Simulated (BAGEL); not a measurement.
# C3H2NS− (SMILES N#C/C=C/[S-]) at HF/6-31G(d) (density fitting with qzvpp-jkfit, spherical functions)

Aim: the vertical singlet–triplet gap of C3H2NS− at HF/6-31G* (density fitting with qzvpp-jkfit, spherical functions), from 2 runs. 

The calculation is run with BAGEL 1.2.2.

1 further run of the same task is left out (set aside as unsound or not needed).

## 1. The molecule

C3H2NS−: 7 atoms, total charge -1, spin state singlet. As SMILES, `N#C/C=C/[S-]`. The shape is that of a GFN2-xTB optimisation.

Bond lengths: N1–C2 1.160 Å, C2–C3 1.380 Å, C3–C4 1.366 Å, C4–S5 1.681 Å, C3–H6 1.083 Å, C4–H7 1.091 Å. Angles: N1–C2–C3 179.5°, C2–C3–C4 122.7°, C3–C4–S5 125.8°, C2–C3–H6 117.3°, C4–C3–H6 120.0°, C3–C4–H7 117.9°, S5–C4–H7 116.2°.

## 2. A single-point energy at HF/6-31G(d) (density fitting with qzvpp-jkfit, spherical functions)

Input file hf.json:

```json
{ "bagel" : [

{
  "title" : "molecule",
  "basis" : "6-31gs.json",
  "df_basis" : "qzvpp-jkfit",
  "angstrom" : true,
  "geometry" : [
    { "atom" : "N", "xyz" : [      -0.630940,      -1.347440,       2.109350 ] },
    { "atom" : "C", "xyz" : [      -0.248290,      -0.930480,       1.096320 ] },
    { "atom" : "C", "xyz" : [       0.215550,      -0.441910,      -0.107660 ] },
    { "atom" : "C", "xyz" : [      -0.022510,       0.836750,      -0.525150 ] },
    { "atom" : "S", "xyz" : [       0.502950,       1.513930,      -1.970730 ] },
    { "atom" : "H", "xyz" : [       0.788700,      -1.118080,      -0.730570 ] },
    { "atom" : "H", "xyz" : [      -0.605450,       1.487230,       0.128430 ] }
  ]
},

{ "title" : "hf", "charge" : -1 },

{ "title" : "print", "file" : "orbitals.molden", "orbitals" : true }

]}
```

The basis set 6-31G* is read from a file made from the Basis Set Exchange's data (not shown).

On the command line:

```
$ BAGEL_NUM_THREADS=1 BAGEL hf.json > hf.out
```

Log:

```text
* using 1 threads per process

  ===============================================================
  ===============================================================

  *** Geometry ***

  { "atom" : "N", "xyz" : [     -1.192304,     -2.546293,      3.986094 ] },
  { "atom" : "C", "xyz" : [     -0.469200,     -1.758352,      2.071745 ] },
  { "atom" : "C", "xyz" : [      0.407330,     -0.835089,     -0.203448 ] },
  { "atom" : "C", "xyz" : [     -0.042538,      1.581228,     -0.992390 ] },
  { "atom" : "S", "xyz" : [      0.950438,      2.860913,     -3.724140 ] },
  { "atom" : "H", "xyz" : [      1.490427,     -2.112865,     -1.380577 ] },
  { "atom" : "H", "xyz" : [     -1.144135,      2.810457,      0.242698 ] },

  Number of auxiliary basis functions:      466

  Since a DF basis is specified, we compute 2- and 3-index integrals:
    o Being stored without compression. Storage requirement is 0.023 GB

  Number of basis functions:       78
  Number of electrons      :       43

    * METHOD: MOLECULE                             0.18

  *** RHF ***

  === Nuclear Repulsion ===
   163.6298119277

      * DIIS with orbital gradients will be used.

  === RHF iteration (6-31gs.json) ===
      0       -566.55135411          0.01794218           0.04
      1       -566.65785861          0.01478188           0.04
      2       -566.73804795          0.00246602           0.04
      3       -566.74141004          0.00085408           0.04
      4       -566.74191017          0.00020845           0.04
      5       -566.74196394          0.00009412           0.04
      6       -566.74197698          0.00004200           0.04
      7       -566.74197984          0.00001421           0.04
      8       -566.74198013          0.00000957           0.04
      9       -566.74198021          0.00000388           0.04
     10       -566.74198023          0.00000178           0.04
     11       -566.74198024          0.00000086           0.04
     12       -566.74198024          0.00000026           0.04
     13       -566.74198024          0.00000013           0.04
     14       -566.74198024          0.00000004           0.04
     15       -566.74198024          0.00000002           0.04
     16       -566.74198024          0.00000001           0.04
    * SCF iteration converged.

    * Permanent dipole moment:
           (    0.031604,     0.215631,    -0.195590) a.u.

    * METHOD: HF                                   0.81

    * METHOD: PRINT                                0.01

  ===============================================================
```

It took 1.1 s on 1 thread of Arm Neoverse V2, shared host; peak memory 0.11 GiB.

## 3. The triplet, same level

Input file input.json:

```json
{ "bagel" : [

{
  "title" : "molecule",
  "basis" : "6-31gs.json",
  "df_basis" : "qzvpp-jkfit",
  "angstrom" : true,
  "geometry" : [
    { "atom" : "N", "xyz" : [      -0.630940,      -1.347440,       2.109350 ] },
    { "atom" : "C", "xyz" : [      -0.248290,      -0.930480,       1.096320 ] },
    { "atom" : "C", "xyz" : [       0.215550,      -0.441910,      -0.107660 ] },
    { "atom" : "C", "xyz" : [      -0.022510,       0.836750,      -0.525150 ] },
    { "atom" : "S", "xyz" : [       0.502950,       1.513930,      -1.970730 ] },
    { "atom" : "H", "xyz" : [       0.788700,      -1.118080,      -0.730570 ] },
    { "atom" : "H", "xyz" : [      -0.605450,       1.487230,       0.128430 ] }
  ]
},

{
  "title" : "uhf",
  "charge" : -1,
  "nopen" : 2
},

{
  "title" : "print",
  "file" : "orbitals.molden",
  "orbitals" : true
}

]}
```

The basis set 6-31G* is read from a file made from the Basis Set Exchange's data (not shown).

On the command line:

```
$ BAGEL_NUM_THREADS=1 BAGEL input.json > input.out
```

Log:

```text
* using 1 threads per process

  ===============================================================
  ===============================================================

  *** Geometry ***

  { "atom" : "N", "xyz" : [     -1.192304,     -2.546293,      3.986094 ] },
  { "atom" : "C", "xyz" : [     -0.469200,     -1.758352,      2.071745 ] },
  { "atom" : "C", "xyz" : [      0.407330,     -0.835089,     -0.203448 ] },
  { "atom" : "C", "xyz" : [     -0.042538,      1.581228,     -0.992390 ] },
  { "atom" : "S", "xyz" : [      0.950438,      2.860913,     -3.724140 ] },
  { "atom" : "H", "xyz" : [      1.490427,     -2.112865,     -1.380577 ] },
  { "atom" : "H", "xyz" : [     -1.144135,      2.810457,      0.242698 ] },

  Number of auxiliary basis functions:      466

  Since a DF basis is specified, we compute 2- and 3-index integrals:
    o Being stored without compression. Storage requirement is 0.023 GB

  Number of basis functions:       78
  Number of electrons      :       43

    * METHOD: MOLECULE                             0.18

  *** Open-shell HF ***

  === Nuclear Repulsion ===
   163.6298119277

      * DIIS with orbital gradients will be used.

  === UHF iteration (6-31gs.json) ===
      0       -566.35764729          0.03831672           0.08
      1       -566.53237535          0.02804498           0.08
      2       -566.57222877          0.02218652           0.08
      3       -566.62483232          0.00251124           0.08
      4       -566.62667238          0.00093102           0.08
      5       -566.62731075          0.00031187           0.08
      6       -566.62747415          0.00012147           0.08
      7       -566.62751470          0.00008025           0.08
      8       -566.62754384          0.00004345           0.08
      9       -566.62756583          0.00002934           0.08
[... 41 lines of this table left out ...]
     51       -566.62759944          0.00000002           0.08
     52       -566.62759944          0.00000001           0.08
     53       -566.62759944          0.00000001           0.08
     54       -566.62759944          0.00000001           0.08
    * SCF iteration converged.

    * S^2 (UHF) is 2.0421

    * Permanent dipole moment:
           (   -0.472948,    -1.180136,     1.698881) a.u.

    * METHOD: UHF                                  4.64

    * METHOD: PRINT                                0.01

  ===============================================================
```

It took 5.1 s on 1 thread of Arm Neoverse V2, shared host; peak memory 0.11 GiB.

## 4. Outcome

At HF/6-31G* (density fitting with qzvpp-jkfit, spherical functions):

| quantity | value |
| --- | --- |
| singlet: total energy | -566.74198 Eh |
| singlet: HOMO energy | -2.96 eV |
| singlet: LUMO energy | 7.74 eV |
| singlet: HOMO–LUMO gap (to an unbound level, set by the basis) | 10.69 eV |
| triplet: total energy | -566.62760 Eh |
| triplet: ⟨S²⟩ | 2.042 |
| vertical energy of the triplet above the singlet | 3.112 eV |

What this shows: At this shape the triplet lies 3.11 eV (300 kJ/mol) above the singlet.
